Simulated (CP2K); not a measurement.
# GFN2-xTB run of C3H5F (allyl fluoride)

What is the vertical ionisation energy of C3H5F (allyl fluoride) at GFN2-xTB? 

The results are computed with CP2K 2026.2.

3 further runs of the same task are left out: 1 that didn't finish, 2 set aside as unsound or not needed.

## (1) The molecule

The species is C3H5F (9 atoms), meant as a singlet with charge 0. SMILES: `C=CCF`. The coordinates come from a PBE0-D4/def2-TZVP relaxation. This is one conformer, not always the lowest.

Bond lengths: C1–C2 1.324 Å, C2–C3 1.486 Å, C3–F4 1.387 Å, C1–H5 1.084 Å, C1–H6 1.086 Å, C2–H7 1.087 Å, C3–H8 1.096 Å, C3–H9 1.094 Å. Some angles: C1–C2–C3 123.6°, C2–C3–F4 110.3°, C1–C2–H7 120.6°, C3–C2–H7 115.9°, C2–C1–H5 121.7°, C2–C1–H6 121.3°, C2–C3–H8 111.1°, C2–C3–H9 111.2°, F4–C3–H8 106.9°, F4–C3–H9 108.2°.

## (2) A single-point energy at GFN2-xTB

molecule.xyz

```xyz
9

C     -0.578000     1.122500    -0.608000
C      0.352500     0.215400    -0.353400
C      0.200500    -0.852800     0.668500
F      0.430500    -2.098200     0.102300
H     -0.422500     1.909200    -1.336700
H     -1.531700     1.114000    -0.089100
H      1.299800     0.230700    -0.886500
H      0.929800    -0.730800     1.477200
H     -0.806800    -0.852300     1.094700
```

gas.inp

```
&GLOBAL
 PROJECT_NAME gas
 RUN_TYPE ENERGY
 PRINT_LEVEL MEDIUM
&END GLOBAL

&FORCE_EVAL
 METHOD QS
 &DFT
  CHARGE 0
  MULTIPLICITY 1
  &QS
   METHOD XTB
   EPS_DEFAULT 1.0E-10
   &XTB
    GFN_TYPE TBLITE
    &TBLITE
     METHOD GFN2
    &END TBLITE
    CHECK_ATOMIC_CHARGES F
   &END XTB
  &END QS
  &POISSON
   PERIODIC NONE
   POISSON_SOLVER ANALYTIC
  &END POISSON
  &SCF
   SCF_GUESS ATOMIC
   EPS_SCF 1.0E-07
   MAX_SCF 150
   ADDED_MOS 4
   &DIAGONALIZATION
    ALGORITHM STANDARD
   &END DIAGONALIZATION
   &MIXING
    METHOD DIRECT_P_MIXING
    ALPHA 0.4
   &END MIXING
   &SMEAR ON
    METHOD FERMI_DIRAC
    ELECTRONIC_TEMPERATURE [K] 300
   &END SMEAR
  &END SCF
  &PRINT
   &MOMENTS
    PERIODIC F
    REFERENCE COM
    MAX_MOMENT 1
   &END MOMENTS
   &MO ON
    ENERGIES T
    OCCUPATION_NUMBERS T
    NDIGITS 6
    &EACH
     QS_SCF 0
    &END EACH
    ADD_LAST NUMERIC
   &END MO
   &HIRSHFELD OFF
   &END HIRSHFELD
  &END PRINT
 &END DFT
 &SUBSYS
  &CELL
   ABC [angstrom] 14.8 16 14.8
   PERIODIC NONE
  &END CELL
  &TOPOLOGY
   COORD_FILE_NAME molecule.xyz
   COORD_FILE_FORMAT XYZ
   &CENTER_COORDINATES
   &END CENTER_COORDINATES
  &END TOPOLOGY
 &END SUBSYS
&END FORCE_EVAL
```

On the command line:

```
$ OMP_NUM_THREADS=1 cp2k.psmp -i gas.inp -o gas.out
```

The program printed:

```text
CP2K| version string:                                       CP2K version 2026.2
[...]
 GLOBAL| Method name                                                        CP2K
[...]
 GLOBAL| Run type                                                         ENERGY
[...]
                             - Atoms:                                          9
[...]
                             - Spherical basis functions:                     21
[...]
 Number of electrons:                                                         24
[...]
  *** SCF run converged in    13 steps ***
[...]
  Fermi energy:                                                -0.26254631213733
[...]
 TB_DIPOLE| Moment [Debye]         -0.31284722       2.01406132       0.63102966
 TB_DIPOLE| Derivative [a.u.]       0.00000000       0.00000000       0.00000000
[...]
 ENERGY| Total FORCE_EVAL ( QS ) energy [hartree]            -13.662408678961086
[...]
```

Run time: 1.1 s. Hardware: 1 thread of AMD EPYC 7R43 (Zen 3), shared host; peak memory 0.21 GiB.

## (3) The doublet cation

molecule.xyz is that of step 2.

molecule.inp

```
&GLOBAL
    PROJECT molecule
    RUN_TYPE ENERGY
    PRINT_LEVEL MEDIUM
&END GLOBAL

&FORCE_EVAL
    METHOD QUICKSTEP
    &DFT
        CHARGE 1
        MULTIPLICITY 2
        SPIN_POLARIZED T
        &QS
            METHOD XTB
            EPS_DEFAULT 1.0E-10
            &XTB
                GFN_TYPE TBLITE
                &TBLITE
                    METHOD GFN2
                &END TBLITE
                CHECK_ATOMIC_CHARGES F
            &END XTB
        &END QS
        &POISSON
            PERIODIC NONE
            POISSON_SOLVER ANALYTIC
        &END POISSON
        # SCF settings
        &SCF
            SCF_GUESS ATOMIC
            EPS_SCF 1.0E-07
            MAX_SCF 150
            ADDED_MOS 4
            &DIAGONALIZATION
                ALGORITHM STANDARD
            &END DIAGONALIZATION
            &MIXING
                METHOD DIRECT_P_MIXING
                ALPHA 0.4
            &END MIXING
            &SMEAR ON
                METHOD FERMI_DIRAC
                ELECTRONIC_TEMPERATURE [K] 300
                FIXED_MAGNETIC_MOMENT 1.0
            &END SMEAR
        &END SCF
        # extra output
        &PRINT
            &MOMENTS
                PERIODIC F
                REFERENCE COM
                MAX_MOMENT 1
            &END MOMENTS
            &MO ON
                ENERGIES T
                OCCUPATION_NUMBERS T
                NDIGITS 6
                &EACH
                    QS_SCF 0
                &END EACH
                ADD_LAST NUMERIC
            &END MO
            &HIRSHFELD OFF
            &END HIRSHFELD
        &END PRINT
    &END DFT
    # atoms, cell and kinds
    &SUBSYS
        &CELL
            ABC [angstrom] 14.8 16 14.8
            PERIODIC NONE
        &END CELL
        &TOPOLOGY
            COORD_FILE_NAME molecule.xyz
            COORD_FILE_FORMAT XYZ
            &CENTER_COORDINATES
            &END CENTER_COORDINATES
        &END TOPOLOGY
    &END SUBSYS
&END FORCE_EVAL
```

On the command line:

```
$ OMP_NUM_THREADS=1 cp2k.psmp molecule.inp > molecule.out
```

The program printed:

```text
CP2K| version string:                                       CP2K version 2026.2
[...]
 GLOBAL| Method name                                                        CP2K
[...]
 GLOBAL| Run type                                                         ENERGY
[...]
                             - Atoms:                                          9
[...]
                             - Spherical basis functions:                     21
[...]
 Number of electrons:                                                         12
[...]
  *** SCF run converged in    23 steps ***
[...]
  Fermi energy:                                                -0.60486904174240
[...]
 TB_DIPOLE| Moment [Debye]         -0.78239200       4.06664760       0.95261306
 TB_DIPOLE| Derivative [a.u.]       0.00000000       0.00000000       0.00000000
[...]
 ENERGY| Total FORCE_EVAL ( QS ) energy [hartree]            -13.108979908507115
[...]
```

Run time: 1.1 s. Hardware: 1 thread of AMD EPYC 7R43 (Zen 3), shared host; peak memory 0.21 GiB.

## (4) Results

At GFN2-xTB:

| quantity | value |
| --- | --- |
| singlet C3H5F: total energy | -13.66241 Eh |
| singlet C3H5F: dipole moment (from atomic charges alone) | 2.13 D |
| singlet C3H5F: HOMO energy | -11.59 eV |
| singlet C3H5F: LUMO energy | -6.25 eV |
| singlet C3H5F: HOMO–LUMO gap | 5.34 eV |
| doublet cation: total energy | -13.10898 Eh |
| doublet cation: HOMO energy (highest over α and β) | -18.56 eV |
| doublet cation: LUMO energy (lowest over α and β) | -18.42 eV |
| vertical ionisation energy (to the doublet cation) | 15.060 eV |

What this shows: Removing an electron at fixed nuclei costs 15.06 eV (347 kcal/mol). No empirical shift is applied, and without it xTB methods put this difference several eV too high. The dipole (singlet C3H5F) comes from point charges on the atoms alone, without atomic dipoles, so it is partial.
